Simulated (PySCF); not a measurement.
A PySCF script (with the pyscf-properties extension) for the NMR shieldings of `C=C1CC(=O)O1`, C4H4O2, on a PBE0-D3(BJ)/def2-SVP geometry:

```python
import basis_set_exchange as bse
import numpy as np
from pyscf import gto, dft
from pyscf.prop import nmr

atoms = """
C     1.654084   -0.430496    0.525721
C     0.438098    0.003509    0.235611
C    -0.724284   -0.341483   -0.653154
C    -1.331874    0.888540    0.009954
O    -2.331332    1.517919   -0.015082
O    -0.209898    1.112386    0.780976
H     2.268173    0.089562    1.262216
H     2.050126   -1.314632    0.026569
H    -0.563302   -0.242580   -1.736370
H    -1.249793   -1.282724   -0.436428
"""
names = dict.fromkeys(["C", "O", "H"], "pcSseg-2")
basis = {el: gto.basis.parse(bse.get_basis(n, elements=[el], fmt="nwchem")) for el, n in names.items()}
mol = gto.M(atom=atoms, basis=basis, charge=0, verbose=0)
mf = dft.RKS(mol, xc="HYB_GGA_XC_WB97X_D")
mf.grids.level = 2
mf.grids.alignment = dft.numint.BLKSIZE   # the property module wants whole blocks of grid points
mf.conv_tol = 1e-9
mf.kernel()

calc = nmr.RKS(mf)   # GIAO
C = mf.mo_coeff
Co = C[:, mf.mo_occ > 0]
resp = mf.gen_response(singlet=True, hermi=2)
def vind(x):   # induced exchange potential for any number of trial vectors
    d = np.einsum("pi,xij,qj->xpq", C, 2 * x.reshape(-1, C.shape[1], Co.shape[1]), Co, optimize=True)
    return np.einsum("xpq,pi,qj->xij", resp(d - d.transpose(0, 2, 1)), C, Co, optimize=True).ravel()
mo1, _ = nmr.rhf.solve_mo1(calc, with_cphf=vind)
sigma = calc.kernel(mo1)
for i, s in enumerate(sigma):   # ppm
    print("%2d %-2s %9.2f" % (i, mol.atom_pure_symbol(i), np.trace(s) / 3))
```

**Question.** What are the results?

**Answer.** 
```
 0 C      90.56
 1 C      20.86
 2 C     139.82
 3 C      11.04
 4 O    -104.53
 5 O     -35.15
 6 H      26.32
 7 H      26.80
 8 H      27.76
 9 H      27.76
```

These numbers come from an equivalent density-fitted implementation of the same equations, which agrees with the script to about 0.01 ppm for H and up to a few tenths of a ppm for heavy atoms, so last digits may differ.

**Question.** Turn these shieldings into chemical shifts. References, each an isolated molecule treated in the same way: TMS for 13C (σref 184.42) and 1H (σref 31.36); H2O for 17O (σref 326.83).

**Answer.** Averaging equivalent atoms: C 3: 173.4; C 1: 163.6; C 0: 93.9; C 2: 44.6; O 4: 431.4; O 5: 362.0; H 6: 5.04; H 7: 4.56; H 8/9: 3.60 ppm. Unscaled 17O shifts of doubly bonded oxygen tend to come out too high, by tens of ppm or more. Experimental scales use liquid or dissolved standards, which lie at an offset from isolated H2O (liquid H2O: subtract about 36 ppm).

Size and cost of the density-fitted run: 272 basis functions, 36 s wall time on 1 thread of an Arm Neoverse V1, shared host.
